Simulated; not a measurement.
The input, for the program:

```yaml
crystal:
  periodic: [false, false, false]
  atoms:
    - {symbol: B, position_ang: [0.000000, -0.280393, 0.767169]}
    - {symbol: Be, position_ang: [0.000000, 0.250640, -1.074202]}
    - {symbol: H, position_ang: [0.000000, 0.766426, 1.376115]}
basis:
  gaussian: {orbitals: 6-31G}
correlation: {method: sc_nevpt2, electrons: outside_noble_gas, active_space: {window: {electrons: 2, orbitals: 2}}}
```

```sh
$ dft run in.yaml --threads 1 --pin off --events-out ev --progress --plain --max-ram 2393MiB
```

The program prints:

```
283 factors; integrals over basis functions are off by at most 2.6e-4 eV
mean field evaluation 1: about -1079.1657 eV, gradient 7.4e0 eV
mean field evaluation 2: about -1079.1646 eV, gradient 7.4e0 eV
mean field evaluation 4: about -1079.6360 eV, gradient 9.4e-1 eV
mean field evaluation 8: about -1079.6526 eV, gradient 7.8e-4 eV
mean field -1079.65255987 eV, -39.6764997603 hartree, gradient 3.7e-6 eV, S^2 0.000000; 0 other end points of the search recorded, 0 dependent functions left out; unrestricted orbitals would lower it
reference -1079.65255987 eV, -39.6764997603 hartree; 5, 5 occupied and 15, 15 virtual orbitals, 283 factors
state -1081.28523762 eV, -39.7364995609 hartree
state -1081.28523762 eV, -39.7364995609 hartree; corrected -1082.56841153 eV, -39.7836553325 hartree
Total energy: -1082.56841153 eV, -39.7836553325 hartree
```

For the same geometry and basis full CI lies 675.3 meV lower. By full CI's occupations no single determinant describes the state well.

Ran on 1 thread of Arm Neoverse V1, shared host: 0.15 s wall, 0.06 GiB peak host memory.
